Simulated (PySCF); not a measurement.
Geometry:
```json
{"atom": "C1", "x (Å)": "3.015", "y (Å)": "0.006", "z (Å)": "-0.374"}
{"atom": "C2", "x (Å)": "1.830", "y (Å)": "-0.236", "z (Å)": "-0.429"}
{"atom": "C3", "x (Å)": "0.398", "y (Å)": "-0.504", "z (Å)": "-0.476"}
{"atom": "C4", "x (Å)": "-0.429", "y (Å)": "0.426", "z (Å)": "0.415"}
{"atom": "C5", "x (Å)": "-1.917", "y (Å)": "0.125", "z (Å)": "0.346"}
{"atom": "H6", "x (Å)": "4.067", "y (Å)": "0.218", "z (Å)": "-0.328"}
{"atom": "H7", "x (Å)": "0.052", "y (Å)": "-0.421", "z (Å)": "-1.521"}
{"atom": "H8", "x (Å)": "0.220", "y (Å)": "-1.554", "z (Å)": "-0.183"}
{"atom": "H9", "x (Å)": "-0.070", "y (Å)": "0.337", "z (Å)": "1.453"}
{"atom": "H10", "x (Å)": "-0.237", "y (Å)": "1.469", "z (Å)": "0.116"}
{"atom": "H11", "x (Å)": "-2.133", "y (Å)": "-0.906", "z (Å)": "0.668"}
{"atom": "H12", "x (Å)": "-2.493", "y (Å)": "0.803", "z (Å)": "0.993"}
{"atom": "H13", "x (Å)": "-2.302", "y (Å)": "0.237", "z (Å)": "-0.680"}
```

- PBE0/pcSseg-1 with gauge-including orbitals
- geometry: PBE0-D3(BJ)/def2-SVP
- code: PySCF 2.14.0 with density-fitted response routines
- single conformer, one averaged value for each set of equivalent atoms, no solvent model, no relativistic terms

Scale: TMS for 13C (σref 184.41) and 1H (σref 31.27) (reference shieldings calculated alike).

```
      atoms  nucleus  count  δ (ppm)
H11/H12/H13       1H      3     0.93
         C4      13C      1        ?
         C5      13C      1        ?
         C3      13C      1     23.0
     H9/H10       1H      2     1.46
         C2      13C      1     87.3
         C1      13C      1        ?
         H6       1H      1     1.79
      H7/H8       1H      2     1.96
```

Question: Fill in the missing shifts.

Answer: 
- C1: 73.8 ppm, terminal alkyne carbon; the triple bond shields along its axis, which puts it between sp3 and sp2 carbons
- C4: 26.4 ppm, sp3 CH2; aliphatic region, no heteroatom directly attached
- C5: 16.1 ppm, methyl carbon; saturated and bonded to C and H only

Shifts are as computed. Against solution values, carbons near 30 ppm lie about +2 ppm off and those near 130 ppm about +5 ppm. Of 1211 compounds with measured shifts, 218 miss one by over three times the rms of a fit or turn the order of signals round; such compounds aren't used in these exercises.

Cost: the PBE0/pcSseg-1 NMR shielding run behind this (13 atoms in its input) needed 12 s of wall time on one thread (processor not recorded).
